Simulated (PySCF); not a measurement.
Gas-phase reaction: 4 CH4 + 4 C4H6 (butadiene) → 5 C4H8 (1-butene)

Energies from PySCF, thermal terms from the rigid-rotor harmonic-oscillator model, ideal gas at 1 bar. Table values come from the NASA 1993 polynomials. S°(298 K) at PBE0/def2-TZVP differs from the NASA 1993 table for C4H8 (1-butene) (-15 J/mol/K); whether the harmonic model or the table's entry is off was not settled. † marks an energy on the PBE0/def2-TZVP geometry and frequencies; other levels use their own. MP2 and CCSD(T) freeze the core. 6-31G* has spherical d functions here. All species are closed-shell singlets. B3LYP is the form with VWN-RPA correlation. MP2 isn't extrapolated to the basis-set limit; its ΔH°(298 K) is -189.8 kJ in def2-SVP and -167.0 kJ in def2-TZVPP. CCSD(T) isn't extrapolated to the basis-set limit. The harmonic model lacks anharmonicity and excited electronic states, which grow with temperature; levels with a mode under 35 cm⁻¹ are left out. Internal rotation in C4H6 (butadiene), C4H8 (1-butene) is treated as a harmonic vibration of one conformer, which makes the entropy rough.

```json
[
 {"level": "table", "ΔH°(298 K), kJ": "-144.3", "minus table": "-", "ΔG°(2000 K), kJ": "544.2"},
 {"level": "B3LYP/6-31G*", "ΔH°(298 K), kJ": "-118.1", "minus table": "26.2", "ΔG°(2000 K), kJ": "623.0"},
 {"level": "B3LYP/def2-TZVP†", "ΔH°(298 K), kJ": "-70.8", "minus table": "73.5", "ΔG°(2000 K), kJ": "675.9"},
 {"level": "BLYP/def2-TZVP†", "ΔH°(298 K), kJ": "-11.9", "minus table": "132.4", "ΔG°(2000 K), kJ": "734.8"},
 {"level": "CCSD(T)/def2-SVP†", "ΔH°(298 K), kJ": "-165.2", "minus table": "-20.9", "ΔG°(2000 K), kJ": "581.5"},
 {"level": "HF/6-31G*", "ΔH°(298 K), kJ": "-127.0", "minus table": "17.3", "ΔG°(2000 K), kJ": "629.8"},
 {"level": "HF/def2-TZVP†", "ΔH°(298 K), kJ": "-87.5", "minus table": "56.8", "ΔG°(2000 K), kJ": "659.2"},
 {"level": "M06-2X/def2-TZVP†", "ΔH°(298 K), kJ": "-169.3", "minus table": "-25.0", "ΔG°(2000 K), kJ": "577.4"},
 {"level": "MP2/def2-SVP†", "ΔH°(298 K), kJ": "-189.8", "minus table": "-45.5", "ΔG°(2000 K), kJ": "556.8"},
 {"level": "MP2/def2-TZVPP†", "ΔH°(298 K), kJ": "-167.0", "minus table": "-22.7", "ΔG°(2000 K), kJ": "579.7"},
 {"level": "PBE/def2-SVP", "ΔH°(298 K), kJ": "-165.5", "minus table": "-21.2", "ΔG°(2000 K), kJ": "575.6"},
 {"level": "PBE0/def2-TZVP", "ΔH°(298 K), kJ": "-168.1", "minus table": "-23.8", "ΔG°(2000 K), kJ": "578.6"}
]
```
